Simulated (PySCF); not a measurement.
Ligands exchanged one at a time, C NH2-H. Gas-phase values, no solvent. One relaxed conformer stands for each flexible species; it need not be the lowest. Strings in code marks are SMILES.

The numbers are results of r2SCAN-D4/def2-TZVP run with PySCF 2.14.0, not measurements. Delta-SCF ions had no search for a lower state. 

```json
[
 {"species": "2 of 4 NH2 replaced by H (`NCN`)", "HOMO–LUMO gap (eV)": "6.74", "vertical ionisation energy (Delta-SCF) (eV)": "8.94", "HOMO (eV)": "-5.58"},
 {"species": "3 of 4 NH2 replaced by H (`CN`)", "HOMO–LUMO gap (eV)": "6.82", "vertical ionisation energy (Delta-SCF) (eV)": "9.45", "HOMO (eV)": "-5.62"},
 {"species": "4 of 4 NH2 replaced by H", "HOMO–LUMO gap (eV)": "11.78", "vertical ionisation energy (Delta-SCF) (eV)": "14.13", "HOMO (eV)": "-9.81"}
]
```
